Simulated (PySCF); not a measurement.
# Checking a proposed structure

A compound C4H9NO gives the data below (simulated from a calculation) and was assigned the structure `CCC(=O)NC`.

13C{1H} NMR (computed): δ 172.4 (C), 85.1 (CH2), 56.2 (CH3), 53.1 (CH2).

1H NMR (600 MHz, computed): δ 4.29 (br s, 1H), 3.89 (br s, 1H), 3.74 (s, 3H), 3.58 (s, 2H), 0.60 (br s, 2H).

Relativity neglected, single conformer, gas phase, one averaged value for each set of equivalent atoms. GIAO PBE0/pcSseg-1 shieldings; coordinates at the GFN2-xTB level; PySCF.

References, each an isolated molecule treated in the same way: TMS for 1H, 13C.

Question: Compare with the shifts computed for the proposed structure, pairing carbons in order of shift.

Answer: Atoms are numbered as in `[CH3:1][CH2:2][C:3](=[O:4])[NH:5][CH3:6]`. Each H is labelled by its parent atom.

| atom | computed for proposal | given list | difference |
| --- | --- | --- | --- |
| C3 | 172.2 | 172.4 | -0.2 |
| C2 | 30.7 | 85.1 | -54.4 |
| C6 | 26.2 | 56.2 | -30.0 |
| C1 | 10.4 | 53.1 | -42.7 |

The rms difference is 37.7 ppm and the largest -54.4 ppm at C2 (sp3 CH2 α to a carbonyl). The carbon types in order of shift don't match either: C, CH2, CH3, CH3 for the proposal against C, CH2, CH3, CH2 in the data. The proposal doesn't fit.

Question: Which isomer fits?

Answer: SMILES C=C(CN)OC.

- Carbon types of the structure: 1 × C, 2 × CH2, 1 × CH3, leaving 2 H on heteroatoms.
- δC 172.4: alkene carbon bearing oxygen; an sp2 carbon further deshielded by the attached heteroatom.
- δC 85.1: β carbon of an enol-ether or enamine type C=C; the O or N lone pair pushes π density onto this β carbon and shields it.
- δC 53.1: allylic sp3 CH2 bonded to N; deshielded by the electronegative neighbour.
- δH 0.60: hydrogen on an amine nitrogen; labile proton, position sensitive to the medium.

The data come from this structure; uniqueness wasn't tested.

OH/NH shifts are gas-phase values; hydrogen bonding in solution moves them, usually downfield. Shifts are as computed. Against solution values, carbons near 30 ppm lie about +3 ppm off and those near 130 ppm about +5 ppm. Of 1211 compounds with measured shifts, 218 miss one by over three times the rms of a fit or turn the order of signals round; such compounds aren't used in these exercises. Multiplicities follow the n + 1 count of equivalent neighbours, as no J values were calculated; m marks all less simple cases, F and P coupling included.

Of two timed runs behind this (PBE0/pcSseg-1 NMR shielding; inputs of 15 atoms), the shorter took 11 s of wall time and the longer 17 s, on one thread of Arm Neoverse V2 (where recorded). Some hosts were shared, so the times are rough.
